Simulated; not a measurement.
Breaking the C3–H7 bond in C3H6 (SMILES C=CC) (multiplicity 1 held, fragments rigid). Energies count from the point at 1.094 Å.
Geometry at that point (charge 0, multiplicity 1):
```xyz
9

C      1.2457     0.0705    -0.3490
C      0.1804    -0.1457     0.4117
C     -1.2391     0.0524    -0.0161
H      1.1503     0.4191    -1.3716
H      2.2501    -0.0922     0.0203
H      0.3269    -0.4950     1.4307
H     -1.7432     0.7819     0.6245
H     -1.3004     0.4026    -1.0474
H     -1.8062    -0.8796     0.0640
```

Signs of static correlation in cc-pVDZ, with CASSCF(2,2), from runs.

```csv
R (Å),T1 of restricted CCSD,⟨S²⟩ of UHF,largest double amplitude of restricted CCSD,weight of the CASSCF reference in MRCISD,CASSCF natural occupations
0.875,0.009,0.000,0.113,0.879,1.99 0.01
0.985,0.009,0.000,0.119,0.879,1.99 0.01
1.094,0.009,0.000,0.123,0.878,1.98 0.02
1.203,0.009,0.000,0.110,0.878,1.97 0.03
1.313,0.009,0.000,0.090,0.878,1.96 0.04
1.477,0.010,0.000,0.074,0.878,1.94 0.06
1.641,0.012,0.159,0.081,0.878,1.91 0.09
1.914,0.017,0.726,0.147,0.878,1.83 0.17
2.188,(withheld),(withheld),0.258,0.878,1.71 0.29
2.516,0.037,1.097,0.401,0.878,1.54 0.46
2.954,0.054,1.153,0.579,0.878,1.32 0.68
3.501,0.069,1.171,0.752,0.878,1.15 0.85
```

Task: Fill in the missing entries.

Result: 
- 2.188, T1 of restricted CCSD: 0.025
- 2.188, ⟨S²⟩ of UHF: 0.974

Doubts at one or more of the structures used: a restricted determinant that unrestricted orbitals would lower (R-CCSD(T)/cc-pVDZ); other coupled-cluster roots lie near (R-CCSD(T)/cc-pVDZ); T1 above 0.05 (R-CCSD(T)/cc-pVDZ, U-CCSD(T)/cc-pVDZ); a spin-contaminated determinant (U-CCSD(T)/cc-pVDZ); the program's own flag: large difference (U-CCSD(T)/cc-pVDZ).
